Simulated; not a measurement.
Born–Oppenheimer molecular dynamics of C$_{2}$H$_{4}$FNO (9 atoms, charge 0, multiplicity 1). It starts from a relaxed structure.

These are results of UKS B3LYP/STO-3G, not measurements.

```json
{
  "ensemble": "NVT, Langevin thermostat",
  "time step": "0.25 fs",
  "steps asked": "289",
  "set temperature": "1500 K",
  "friction": "0.001 /fs",
  "seed": "665807"
}
```

Frames 0.25 fs apart, positions in Å.

Velocities at 37.5 fs (Å/ps):

```
O -6.34 3.57 -0.79
C -2.32 -8.30 3.32
N 3.63 3.10 -3.58
C -0.56 -5.03 4.00
F 7.22 5.22 -8.05
H -6.09 -24.58 -41.06
H 5.17 23.73 4.04
H -37.52 -8.10 13.21
H -28.11 -23.13 -28.45
```

```xyz
9
Properties=species:S:1:pos:R:3 time_fs=37.5 energy_less_start_eV=1.086 T=552
O -1.800 0.270 1.105
C -0.568 0.230 1.302
N 0.534 0.390 0.194
C 0.184 -0.526 -0.942
F 0.071 0.034 -2.182
H -0.034 0.301 2.313
H 1.375 0.108 0.788
H -1.004 -0.881 -0.811
H 0.854 -1.429 -1.129
9
Properties=species:S:1:pos:R:3 time_fs=37.75 energy_less_start_eV=1.115 T=530
O -1.802 0.270 1.105
C -0.569 0.228 1.303
N 0.535 0.390 0.193
C 0.184 -0.528 -0.941
F 0.073 0.036 -2.184
H -0.036 0.295 2.303
H 1.376 0.113 0.789
H -1.012 -0.883 -0.808
H 0.847 -1.434 -1.136
9
Properties=species:S:1:pos:R:3 time_fs=38 energy_less_start_eV=1.140 T=511
O -1.803 0.271 1.104
C -0.570 0.226 1.304
N 0.535 0.391 0.192
C 0.183 -0.529 -0.940
F 0.075 0.037 -2.186
H -0.038 0.289 2.292
H 1.378 0.119 0.789
H -1.019 -0.885 -0.803
H 0.840 -1.440 -1.142
9
Properties=species:S:1:pos:R:3 time_fs=38.25 energy_less_start_eV=1.160 T=498
O -1.805 0.272 1.104
C -0.570 0.224 1.304
N 0.536 0.392 0.192
C 0.183 -0.531 -0.940
F 0.077 0.039 -2.188
H -0.041 0.282 2.282
H 1.379 0.124 0.788
H -1.024 -0.887 -0.799
H 0.833 -1.446 -1.147
9
Properties=species:S:1:pos:R:3 time_fs=38.5 energy_less_start_eV=1.174 T=494
O -1.806 0.273 1.104
C -0.570 0.222 1.305
N 0.537 0.393 0.191
C 0.182 -0.532 -0.939
F 0.079 0.040 -2.191
H -0.044 0.276 2.272
H 1.381 0.130 0.787
H -1.026 -0.888 -0.794
H 0.826 -1.451 -1.151
9
Properties=species:S:1:pos:R:3 time_fs=38.75 energy_less_start_eV=1.182 T=494
O -1.808 0.274 1.104
C -0.571 0.221 1.305
N 0.537 0.393 0.190
C 0.181 -0.534 -0.938
F 0.082 0.042 -2.193
H -0.047 0.269 2.262
H 1.383 0.135 0.784
H -1.026 -0.889 -0.788
H 0.819 -1.456 -1.155
9
Properties=species:S:1:pos:R:3 time_fs=39 energy_less_start_eV=1.181 T=500
O -1.809 0.275 1.103
C -0.571 0.219 1.305
N 0.538 0.394 0.190
C 0.179 -0.537 -0.938
F 0.084 0.043 -2.195
H -0.049 0.263 2.253
H 1.385 0.141 0.782
H -1.024 -0.891 -0.783
H 0.812 -1.460 -1.157
9
Properties=species:S:1:pos:R:3 time_fs=39.25 energy_less_start_eV=1.172 T=516
O -1.810 0.276 1.103
C -0.572 0.217 1.305
N 0.538 0.394 0.190
C 0.178 -0.539 -0.937
F 0.086 0.045 -2.197
H -0.052 0.256 2.244
H 1.388 0.146 0.778
H -1.020 -0.892 -0.777
H 0.805 -1.465 -1.158
9
Properties=species:S:1:pos:R:3 time_fs=39.5 energy_less_start_eV=1.155 T=522
O -1.812 0.276 1.103
C -0.573 0.216 1.305
N 0.538 0.395 0.189
C 0.176 -0.541 -0.937
F 0.088 0.047 -2.199
H -0.054 0.249 2.237
H 1.390 0.150 0.773
H -1.014 -0.894 -0.771
H 0.798 -1.469 -1.159
9
Properties=species:S:1:pos:R:3 time_fs=39.75 energy_less_start_eV=1.129 T=541
O -1.813 0.277 1.103
C -0.573 0.215 1.304
N 0.538 0.395 0.189
C 0.174 -0.544 -0.937
F 0.090 0.049 -2.202
H -0.056 0.242 2.232
H 1.393 0.155 0.768
H -1.006 -0.894 -0.765
H 0.791 -1.474 -1.159
9
Properties=species:S:1:pos:R:3 time_fs=40 energy_less_start_eV=1.092 T=574
O -1.814 0.278 1.102
C -0.574 0.213 1.303
N 0.538 0.396 0.189
C 0.172 -0.547 -0.936
F 0.093 0.050 -2.204
H -0.058 0.235 2.228
H 1.396 0.159 0.762
H -0.996 -0.895 -0.759
H 0.784 -1.478 -1.159
9
Properties=species:S:1:pos:R:3 time_fs=40.25 energy_less_start_eV=1.047 T=628
O -1.816 0.279 1.102
C -0.574 0.212 1.302
N 0.538 0.396 0.189
C 0.170 -0.549 -0.936
F 0.095 0.052 -2.206
H -0.059 0.228 2.227
H 1.399 0.163 0.755
H -0.985 -0.895 -0.753
H 0.778 -1.482 -1.158
```

Of the whole run (72 fs, mean temperature of the second half 783 K): The mean temperature of the second half is 48 % below the set value. A run of 0.072 ps of so small a system gives no equilibrium averages. Limits of this set-up: minimal basis.

The run took 9.4 min on 1 thread of AMD EPYC 7R43 64-Core Processor (Zen 3) (shared host), peak memory 0.13 GiB.
